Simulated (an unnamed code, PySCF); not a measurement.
Noncovalent pair: NH3 (SMILES N) (first 4 atoms) with NH3 (SMILES N); geometry from B3LYP-D3(BJ)/def2-TZVP, rigid monomers moved along the line of their centres of mass till H2···N5 is 2.01 Å.
(charge 0, multiplicity 1):
```xyz
8

N     -0.2029    -0.0362     0.2507
H      0.0198     0.1317     1.2308
H      0.6132    -0.4550    -0.1813
H     -0.3397     0.8660    -0.1911
N     -0.0836     0.0710     3.2421
H     -0.9062    -0.5192     3.1852
H      0.6160    -0.4306     3.7771
H     -0.3367     0.8981     3.7704
```

Interaction energies are E(AB) − E(A) − E(B) at the monomers' geometry in the complex; basis-set methods are counterpoise corrected. Rows marked so take none.

Frozen-core correlation. CBS(a, b) extrapolates the correlation energy as X⁻³ and adds the Hartree–Fock energy of set b. Rows in 6-31G* carry no dispersion term and start afresh at each structure (6-31G* with six Cartesian d functions).

Codes used: unnamed code; PySCF for 6-31G* rows. Values without a source in brackets are computed.

What is the computed interaction energy (M06-2X/6-31G* (no counterpoise))?

-198 meV

What interaction energy does CCSD(T)/CBS(aug-cc-pVDZ, aug-cc-pVTZ) give?

-106 meV

Estimate the interaction energy that r2SCAN/def2-TZVPPD returns for this input.

-102 meV
